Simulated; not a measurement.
Input (RI-MP2/aug-cc-pVQZ): A basis named .json is the Basis Set Exchange file of that set.

Input:
```yaml
crystal:
  periodic: [false, false, false]
  atoms:
    - {symbol: O, position_ang: [1.20658869, 0.36799909, 0.00068002]}
    - {symbol: C, position_ang: [0.00698858, 0.45955660, 0.00422978]}
    - {symbol: H, position_ang: [-0.47792835, 1.45963378, 0.01456184]}
    - {symbol: C, position_ang: [-0.93985031, -0.70428260, -0.00438795]}
    - {symbol: H, position_ang: [-0.39648042, -1.64711033, -0.01432287]}
    - {symbol: H, position_ang: [-1.58858758, -0.65218542, 0.87499826]}
    - {symbol: H, position_ang: [-1.59254277, -0.63597468, -0.87972837]}
basis:
  gaussian:
    orbitals: aug-cc-pVQZ
    fitting: {mean_field: def2-universal-jkfit, correlation: aug-cc-pVQZ-RIFIT.json}
magnetization: {spin_polarized: true, initial_magnetization: 2}
correlation: {method: mp2, electrons: outside_noble_gas}
```

Output:

```
Functional definition: HF
integrals: 0.61 GiB planned
299 factors; integrals over basis functions are off by at most 4.0e0 eV
mean field: 1.46 GiB planned
mean field evaluation 1: about -4156.8550 eV, gradient 2.1e1 eV
mean field evaluation 2: about -4159.1282 eV, gradient 1.0e1 eV
mean field evaluation 4: about -4159.9063 eV, gradient 2.2e0 eV
mean field evaluation 8: about -4160.0368 eV, gradient 1.4e-3 eV
mean field evaluation 16: about -4158.4832 eV, gradient 1.4e0 eV
mean field -4160.03678910 eV, -152.8785322252 hartree, gradient 1.6e-6 eV, S^2 2.020577; 2 other end points of the search recorded, 0 dependent functions left out
3 core orbitals not correlated
824 factors; their error is unknown
reference -4160.03678910 eV, -152.8785322252 hartree; 10, 8 occupied and 411, 413 virtual orbitals, 824 factors
second order -15.11659499 eV of doubles, -0.00000000 eV of singles
Total energy: -4175.15338409 eV, -153.4340568447 hartree
```
